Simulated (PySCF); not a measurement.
**How good is the calculation?**

Structure with atom numbers: `[F:1][CH:2]1[CH2:3][CH2:4]1`. Each H is labelled by its parent atom. Ha(C3), Ha(C4) are cis to F1 on the ring; Hb(C3), Hb(C4) are trans to F1 on the ring.

Measured values that the calculation should reproduce: δ ¹H H(C2) 4.32 ppm (measured; solution, not stated per compound (mostly CDCl3 or CCl4); Pretsch, Buehlmann, Badertscher, Structure Determination of Organic Compounds, 4th ed. (2009)).
δ ¹⁹F F1 -212.6 ppm (measured; G. Saielli, R. Bini, A. Bagno, Computational 19F NMR. 2. Organic compounds, RSC Adv. 2014, ESI (exp. from Berger-Braun-Kalinowski 1994 and Everett 1995)). Coupling constants: ³J(H(C2),Hb(C3)) (cis) 5.9 Hz, ³J(H(C2),Ha(C3)) (trans) 2.4 Hz, ²J(Hb(C3),Ha(C3)) -6.7 Hz.

PySCF calculation with J: B3LYP/pcJ-1, PBE0-D3(BJ)/def2-SVP structure and NMR shieldings at PBE0/pcSseg-1/GIAO; one computed conformer, relativity neglected, fast rotation and ring inversion assumed for equivalent nuclei, no solvent model.

**Question.** Set the calculated values beside the experiment.

**Answer.** 
Reference values: measured (solution, not stated per compound (mostly CDCl3 or CCl4); Pretsch, Buehlmann, Badertscher, Structure Determination of Organic Compounds, 4th ed. (2009)).
| atoms | quantity | reference | computed | computed, scaled |
| --- | --- | --- | --- | --- |
| H(C2) | δ ¹H | 4.32 | 4.25 | 4.24 |

Reference values: measured (G. Saielli, R. Bini, A. Bagno, Computational 19F NMR. 2. Organic compounds, RSC Adv. 2014, ESI (exp. from Berger-Braun-Kalinowski 1994 and Everett 1995)).
```
atoms        quantity  reference  computed  computed, scaled
   F1  δ ¹⁹F vs CFCl3     -212.6    -229.9            -207.8
```

Computed shifts are σ(ref) − σ with the named reference compound (TMS for H and C) calculated as an isolated molecule at the same level. The measured values may be among those fitted. Expected solution values come from regression of measured δ (H and C: mostly CDCl3, vs TMS) on computed σ: ¹H (scatter 0.21 ppm rms, 0.22 ppm with the 3 outliers that the fit left out); ¹⁹F (scatter 6.9 ppm rms, 7.8 ppm with the 5 outliers that the fit left out vs CFCl3, solution or neat liquid, with a term for F on sp3 carbon). Occasional misses reach two or three times the rms, and more in compound classes unlike the fitted ones.

Coupling constants in Hz:
| coupling | reference | computed | source |
| --- | --- | --- | --- |
| ³J(H(C2),Hb(C3)) cis | 5.9 | 6.9 | measured; solution (compiled); Pretsch, Buehlmann, Badertscher, Structure Determination of Organic Compounds, 4th ed., Springer 2009 |
| ³J(H(C2),Ha(C3)) trans | 2.4 | 2.7 | measured; solution (compiled); Pretsch, Buehlmann, Badertscher, Structure Determination of Organic Compounds, 4th ed., Springer 2009 |
| ²J(Hb(C3),Ha(C3)) | -6.7 | -7.1 | measured; solution (compiled); Pretsch, Buehlmann, Badertscher, Structure Determination of Organic Compounds, 4th ed., Springer 2009 |

5 of the 10 published NMR values on file for this molecule are compared.

Unscaled 3J(H,H) at this level run about 10 % above measured values.

Wall-clock times with 9 atoms in the input: PBE0/pcSseg-1 NMR shielding, 4.3 s; B3LYP/pcJ-1 indirect spin-spin coupling, 14 s. They ran on one thread (processor not recorded). The times give a sense of scale, and aren't a controlled comparison.
